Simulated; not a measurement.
Relaxation of C₄H₁₀N₂ (16 atoms, charge 0, multiplicity 1), to a largest force component of 0.015 eV/Å in at most 40 steps.

These are results of an electronic-structure code, RKS B3LYP/def2-SVP, not measurements.

```xyz
16
Properties=species:S:1:pos:R:3:forces:R:3
C -1.817 -0.652 -0.224 -4.69 1.86 1.14
C -0.550 -0.840 -0.288 3.72 -0.58 1.32
N -0.003 -1.521 -1.349 4.50 0.78 2.10
C 0.438 -0.384 0.843 -3.44 -0.29 -0.03
C 1.276 0.789 0.486 -0.36 1.93 1.59
N 0.544 2.053 0.232 -0.03 -0.54 0.14
H -2.293 -0.086 0.606 0.34 -0.28 -0.46
H -2.494 -0.927 -1.028 -0.16 -0.29 -0.18
H -0.632 -1.931 -1.932 -2.25 -1.69 -2.20
H 0.782 -2.142 -1.052 -0.85 0.55 -0.70
H 0.983 -1.245 1.161 1.07 -0.99 0.20
H -0.210 -0.138 1.754 0.63 -0.13 -0.98
H 1.853 0.588 -0.379 1.10 -0.31 -1.17
H 1.927 0.988 1.362 0.30 -0.07 -0.40
H -0.099 1.859 -0.540 -0.15 0.26 0.10
H -0.045 2.290 1.050 0.26 -0.20 -0.47
```

Problem. Where does it end, and by what steps?

Solution. The run converged. After 6 steps the energy has fallen by 0.614 eV; H10 moved furthest, 0.14 Å.

| step | energy less start (eV) | largest force component (eV/Å) | accepted |
| --- | --- | --- | --- |
| 0 | 0.0000 | 4.689 | yes |
| 1 | -0.5442 | 1.429 | yes |
| 2 | -0.5956 | 0.459 | yes |
| 3 | -0.6100 | 0.225 | yes |
| 4 | -0.6122 | 0.149 | yes |
| 5 | -0.6136 | 0.049 | yes |
| 6 | -0.6138 | 0.014 | yes |

```xyz
16
Properties=species:S:1:pos:R:3
C -1.896 -0.607 -0.198
C -0.573 -0.873 -0.219
N 0.075 -1.463 -1.303
C 0.359 -0.427 0.884
C 1.246 0.779 0.486
N 0.545 2.017 0.187
H -2.342 -0.074 0.642
H -2.558 -0.913 -1.013
H -0.528 -1.900 -1.992
H 0.876 -2.044 -1.074
H 1.015 -1.271 1.175
H -0.234 -0.168 1.776
H 1.848 0.501 -0.395
H 1.961 0.969 1.305
H -0.136 1.858 -0.558
H 0.002 2.319 0.997
```

Run time: 28 s on 2 threads of Intel(R) Xeon(R) Platinum 8488C (Sapphire Rapids) (shared host), peak memory 0.38 GiB.
